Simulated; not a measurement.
The cluster C6, relaxed as a singlet with RKS PBE0-D4/def2-SVP, starting from the GFN1-xTB geometry. Force threshold 0.02 eV/Å.

The restricted singlet is unstable towards broken spin symmetry at other levels; at PBE0-D4/def2-SVP this wasn't settled. Another isomer (singlet) lies 1.06 eV lower at PBE0-D4/def2-TZVP; other spin states weren't run for this one.

Start:

```tsv
atom	x (Å)	y (Å)	z (Å)
C1	-0.5475	-0.3187	0.0397
C2	1.7812	0.6329	-0.5164
C3	2.7727	1.3721	-0.4163
C4	-2.8402	-0.9896	0.8339
C5	0.5764	0.1584	-0.2121
C6	-1.7427	-0.8551	0.2712
```

| step | energy (eV) | largest force component (eV/Å) | SCF passes |
| --- | --- | --- | --- |
| 1 | -6197.5064 | 4.995 | 52 |
| 2 | -6197.8735 | 1.130 | 57 |
| 3 | -6197.9979 | 0.645 | 130 |
| 4 | -6198.0177 | 0.130 | 202 |
| 5 | -6198.0182 | 0.008 | 240 |

Force components are those of the run's own axes.

End:

```xyz
6

C    -0.579   -0.246    0.127
C     1.749    0.735   -0.391
C     2.925    1.236   -0.649
C    -2.926   -1.230    0.656
C     0.579    0.241   -0.131
C    -1.749   -0.737    0.389
```

By distances, no bond broke or formed. The bond that changes most is C4–C6, from 1.24 to 1.30 Å (atoms count from 1).

No frequencies were taken in this run, so the end may be a saddle point.

Hardware: 2 threads of Arm Neoverse V1 on a shared host. Wall time 36 s.
